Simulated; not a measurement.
Input file for the program: U-wB97X-V/cc-pVTZ on CH3 (SMILES [CH3]), 2S+1 = 2, a point of a bond scan (R = 2.482 Å).

Input:
```yaml
crystal:
  periodic: [false, false, false]
  atoms:
    - {symbol: C, position_ang: [-0.00000000, -0.00000000, -0.00000000]}
    - {symbol: H, position_ang: [2.45902621, -0.33485123, -0.00533218]}
    - {symbol: H, position_ang: [-0.66064567, -0.85310733, 0.00453146]}
    - {symbol: H, position_ang: [-0.40849616, 0.99869481, -0.00221313]}
basis:
  gaussian:
    orbitals: cc-pVTZ
hamiltonian:
  xc: {name: wB97X-V}
magnetization: {spin_polarized: true, initial_magnetization: 1}
```

Output:

```
WARN dft: RAYON_NUM_THREADS=1 ignored (pool sized by the plan → 1); use --threads N
Functional definition: wB97X-V
integrals: 0.01 GiB planned
344 factors; their error is unknown
integrals: 0.04 GiB planned
102 factors; integrals over basis functions are off by at most 3.2e-5 eV
mean field: 0.20 GiB planned
mean field evaluation 1: about -1074.9125 eV, gradient 2.0e1 eV
mean field evaluation 2: about -1074.2513 eV, gradient 2.3e1 eV
mean field evaluation 4: about -1078.0734 eV, gradient 1.0e0 eV
mean field evaluation 8: about -1078.0066 eV, gradient 2.9e-2 eV
mean field evaluation 16: about -1079.0386 eV, gradient 6.5e-6 eV
mean field evaluation 32: about -1076.8756 eV, gradient 7.9e0 eV
mean field -1079.03858336 eV, -39.6539365400 hartree, gradient 4.0e-5 eV, S^2 1.563658; 2 other end points of the search recorded, 0 dependent functions left out
reference -1079.03858349 eV, -39.6539365445 hartree; 5, 4 occupied and 67, 68 virtual orbitals, 344 factors
Total energy: -1079.03858349 eV, -39.6539365445 hartree
```

The calculation finished and met its thresholds. Its determinant has ⟨S²⟩ = 1.56, a mixture of spin states.

Cost: roughly 4 core-seconds.
